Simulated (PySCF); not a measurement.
PySCF input:

```python
from pyscf import gto, scf, dft

mol = gto.M(
    atom='''
    C    -0.00155029    1.50196649   -0.45166829
    S    -0.01239716    0.12323346    0.57976964
    C     0.01896339   -1.47872388   -0.43190787
    H     0.91934809    1.64260953   -1.02669247
    H    -0.90073509    1.62984334   -1.06289763
    H     0.01148869   -2.34173312    0.24815888
    H    -0.85846291   -1.52720035   -1.08442388
    H     0.92223725   -1.51471040   -1.04900214
    ''',
    basis='def2-tzvpd',
    charge=-1,
    spin=0,
    verbose=4,
)

mf = dft.RKS(mol, xc='m06l').density_fit(auxbasis='def2-universal-jkfit')
mf.grids.level = 4
mf.conv_tol = 1e-9
mf.max_cycle = 100
mf.max_memory = 1500
mf.kernel()
if not mf.converged:
    mf = mf.newton()
    mf.kernel(mf.make_rdm1())
mf.analyze()
```

### Question
What final total energy does it print?

### Answer
-477.39159 Eh (M06-L/def2-TZVPD).

It need not be the lowest isomer of its formula. Whether it binds its extra electron was not tested at this geometry.
